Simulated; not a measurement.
System: hcp Re. Method: PBE0 (PAW).

Input file:

Input:
```yaml
crystal:
  lattice:
    - [1.3749298279, -2.3814483187, 0.0]
    - [1.3749298279, 2.3814483187, 0.0]
    - [0.0, 0.0, 4.4435726221]
  atoms:
    - { symbol: Re, position: [0.3333333333, 0.6666666667, 0.25] }
    - { symbol: Re, position: [0.6666666667, 0.3333333333, 0.75] }
basis:
  ecutwfc: 460
  ecutrho_ratio: 4
  xc_grid: 2
kpoints:
  mp_grid: { grid: [12, 12, 6] }
hamiltonian:
  xc: pbe0
  dispersion: none
  pseudopotentials: { kind: paw }
scf:
  occupations: { method: fermi_dirac, width: 0.05 }
  convergence: { dr2_threshold: 0.0000000002 }
output:
  forces: true
  stress: true
  eigenvalues: true
```

Output (set-up and result lines):

```
WARN output.stress: scf.exx.energy_threshold = 1e-6 eV is looser than the 2e-8 eV advised for a stress under a hybrid functional (1e-8 eV for each atom of the …
Crystal: 2 atoms, lattice volume = 29.099 Å³
Basis set: ecut = 460 eV, 663 PW (Γ), exchange–correlation on 40×40×64 points (8 copies of the dense FFT grid, shifted against one another)
Bands: 19, of which v1, the nominal top of the filled ones, is band 15 counted from 1 (14 counted from 0)
Symmetry: 24 space group operations
Space group: P63/mmc (ITA 194), of the structure as read, at distance tolerance 3.1e-5 Å
k-points: 76 of 864
Functional: x = pbe(κ = 0.804, μ = 0.2195149727645171), c = pbe(β = 0.06672455060314922), warm-up for x = 0.75 pbe(κ = 0.804, μ = 0.2195149727645171) + 0.25 exact, c = pbe(β = 0.06672455060314922)
SCF iter   1: F=—  HF=-21736.132287 eV  |F-HF|=—  |Δ(HF+E_count)|=         —  Δρ=9.47e-3  dr2=1.12e-2
SCF iter   2: F=—  HF=-21736.133061 eV  |F-HF|=—  |Δ(HF+E_count)|=   7.73e-4  Δρ=5.44e-3  dr2=3.65e-3
  ...
SCF 1 converged in 7 iterations: F = -21736.133591 eV  dr2 = 5.96e-11
Crystal: 2 atoms, lattice volume = 29.099 Å³
Initial density: handed on by an earlier stage of this run
Functional: x = 0.75 pbe(κ = 0.804, μ = 0.2195149727645171) + 0.25 exact, c = pbe(β = 0.06672455060314922)
SCF 2 converged in 7 iterations: F = -21732.993808 eV  dr2 = 2.40e-12
Crystal: 2 atoms, lattice volume = 29.099 Å³
SCF 3 converged in 6 iterations: F = -21733.004701 eV  dr2 = 5.57e-11
Crystal: 2 atoms, lattice volume = 29.099 Å³
SCF 4 converged in 5 iterations: F = -21733.006587 eV  dr2 = 1.07e-11
Crystal: 2 atoms, lattice volume = 29.099 Å³
SCF 5 converged in 4 iterations: F = -21733.008062 eV  dr2 = 1.41e-10
Crystal: 2 atoms, lattice volume = 29.099 Å³
Crystal: 2 atoms, lattice volume = 29.099 Å³
SCF 7 converged in 8 iterations: F = -21733.008844 eV  dr2 = 1.77e-10
Crystal: 2 atoms, lattice volume = 29.099 Å³
SCF iter   1: F=—  HF=-21733.008844 eV  |F-HF|=—  |Δ(HF+E_count)|=         —  Δρ=1.29e-6  dr2=1.15e-10
SCF iter   2: F=-21733.008844 eV  HF=-21733.008844 eV  |F-HF|=1.09e-11  |Δ(HF+E_count)|=  7.28e-12  Δρ=7.21e-7  dr2=3.32e-11
SCF 8 converged in 2 iterations: F = -21733.008844 eV  dr2 = 3.32e-11
Free energy (F): -21733.008844 eV
Internal energy: -21733.007490 eV  (E = F + TS)
E sigma→0 (E₀):  -21733.008167 eV
Fermi energy:    24.061490 eV
--- Forces (eV/Å), atoms counted from 1 ---
  atom   1  Re     0.00000000     0.00000000     0.00000000
  atom   2  Re     0.00000000     0.00000000     0.00000000
--- Stress (GPa, compression-positive) ---
        0.012212       0.000000       0.000000
        0.000000       0.012212       0.000000
        0.000000       0.000000       0.005264
  P = ⅓ Tr σ = 0.0099 GPa (0.099 kbar)
```

The PAW data were made under PBE.

Note: the run warned that the count of filled bands differs between k points.
